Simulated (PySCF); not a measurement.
# HNS at other levels of theory

Aim: see what other levels and later steps give for HNS.

Method: each script names its method and basis; program: PySCF 2.14.0.

### Step 1. Where the work starts

HNS: 3 atoms, charge 0, spin multiplicity 1.

Bond lengths: N1–S2 1.555 Å, N1–H3 1.028 Å. Angles: S2–N1–H3 109.6°.

Coordinates:

```
atom    x (Å)   y (Å)    z (Å)
  N1   0.8486  0.0000  -0.6196
  S2  -0.4249  0.0000   0.2721
  H3   1.6872  0.0000  -0.0245
```

### Step 2. The base run

Input file input.py:

```python
from pyscf import gto, scf, mcscf

mol = gto.M(
    atom='N 0.8486 0 -0.6196; S -0.4249 0 0.2721; H 1.6872 0 -0.0245',
    basis='6-31g',
    charge=0,
    spin=0,
    verbose=3,
)
mf = scf.RHF(mol)
mf.kernel()
mc = mcscf.CASCI(mf, 4, 6)
mc.kernel()
mc.analyze()
mf.dip_moment()
print('orbital energies (hartree):', mf.mo_energy[..., max(0, mol.nelec[1]-3):mol.nelec[0]+3].round(4))
```

Run with:

```bash
$ OMP_NUM_THREADS=1 python input.py
```

What it wrote:

```text
converged SCF energy = -452.378933095251
CASCI E = -452.417064029450  E(CI) = -8.46993098776630  S^2 = 0.0000000
Dipole moment(X, Y, Z, Debye):  1.16840, -0.00000,  1.73029
orbital energies (hartree): [-0.5347 -0.4786 -0.3584  0.0116  0.1775  0.2705]
```

It took 1.2 s on 1 thread of Arm Neoverse N1, shared host; peak memory 0.11 GiB.

It gives: E(SCF) = -452.378933 Eh, E(CAS) − E(SCF) = -0.03813 Eh, μ = 2.09 D (of the SCF density).

### Step 3. Population analysis

Variant 1 changes step after the SCF: casci → analyze.

Input file input.py:

```python
from pyscf import gto, scf

mol = gto.M(
    atom='N 0.8486 0 -0.6196; S -0.4249 0 0.2721; H 1.6872 0 -0.0245',
    basis='6-31g',
    charge=0,
    spin=0,
    verbose=3,
)
mf = scf.RHF(mol)
mf.kernel()
mf.analyze()
print('orbital energies (hartree):', mf.mo_energy[..., max(0, mol.nelec[1]-3):mol.nelec[0]+3].round(4))
```

Run with:

```bash
$ OMP_NUM_THREADS=1 python input.py
```

What it wrote:

```text
converged SCF energy = -452.378933095251
**** MO energy ****
MO #1   energy= -92.0031924631233  occ= 2
MO #2   energy= -15.6685274585969  occ= 2
MO #3   energy= -9.02218201496696  occ= 2
MO #4   energy= -6.70388737562744  occ= 2
MO #5   energy= -6.70118350983985  occ= 2
MO #6   energy= -6.69732077983463  occ= 2
MO #7   energy= -1.26972983088134  occ= 2
MO #8   energy= -0.87234334333399  occ= 2
MO #9   energy= -0.640746116829684 occ= 2
MO #10  energy= -0.534674672532738 occ= 2
MO #11  energy= -0.478564732414616 occ= 2
MO #12  energy= -0.35843346760538  occ= 2
MO #13  energy= 0.0115595042600427 occ= 0
MO #14  energy= 0.177539580281241  occ= 0
MO #15  energy= 0.270492928291112  occ= 0
MO #16  energy= 0.443002743131259  occ= 0
MO #17  energy= 0.511224825248032  occ= 0
MO #18  energy= 0.525943403511572  occ= 0
MO #19  energy= 0.60522337166416   occ= 0
MO #20  energy= 0.937147245936362  occ= 0
MO #21  energy= 0.965827621006786  occ= 0
MO #22  energy= 1.02648362192527   occ= 0
MO #23  energy= 1.15794728598716   occ= 0
MO #24  energy= 1.41547747594478   occ= 0
 ** Mulliken atomic charges  **
charge of    0N =     -0.36859
charge of    1S =      0.13778
charge of    2H =      0.23082
Dipole moment(X, Y, Z, Debye):  1.16840, -0.00000,  1.73029
orbital energies (hartree): [-0.5347 -0.4786 -0.3584  0.0116  0.1775  0.2705]
```

Run time: 1.2 s. Hardware: 1 thread of Arm Neoverse N1, shared host.

Outcome: E(SCF) = -452.378933 Eh (no change), μ = 2.09 D.

### Step 4. UHF

Variant 2 changes SCF type: RHF → UHF.

Input file input.py:

```python
from pyscf import gto, scf, mcscf

mol = gto.M(
    atom='N 0.8486 0 -0.6196; S -0.4249 0 0.2721; H 1.6872 0 -0.0245',
    basis='6-31g',
    charge=0,
    spin=0,
    verbose=3,
)
mf = scf.UHF(mol)
mf.kernel()
mc = mcscf.CASCI(mf, 4, 6)
mc.kernel()
mc.analyze()
mf.dip_moment()
print('orbital energies (hartree):', [e[max(0, n-3):n+3].round(4) for e, n in zip(mf.mo_energy, mol.nelec)])
```

Run with:

```bash
$ OMP_NUM_THREADS=1 python input.py
```

What it wrote:

```text
converged SCF energy = -452.378933095199  <S^2> = 8.3593221e-10  2S+1 = 1
CASCI E = -452.417064002517  E(CI) = -8.46991758919398  S^2 = 0.0000000
Dipole moment(X, Y, Z, Debye):  1.16843, -0.00000,  1.73027
orbital energies (hartree): [array([-0.5347, -0.4786, -0.3584,  0.0116,  0.1775,  0.2705]), array([-0.5347, -0.4786, -0.3584,  0.0116,  0.1775,  0.2705])]
```

Wall time 1.2 s (1 thread of Arm Neoverse N1, shared host).

This run: E(SCF) = -452.378933 Eh (no change), E(CAS) − E(SCF) = -0.03813 Eh, μ = 2.09 D (of the SCF density).

### Step 5. Comparison

```csv
run,E(SCF) (hartree),from base (eV),gap (eV),SCF dipole (D),after the SCF
base,-452.378933,0,10.07,2.09,CASCI correlation -1.038 eV
population analysis,-452.378933,0.0000,10.07,2.09,n/a
UHF,-452.378933,0.0000,10.07,2.09,CASCI correlation -1.038 eV
```

Wall time on 1 thread of Arm Neoverse N1, shared host, start-up included: base 1.2 s; population analysis 1.2 s; UHF 1.2 s.

What this shows: With UHF the SCF ends at the base energy.
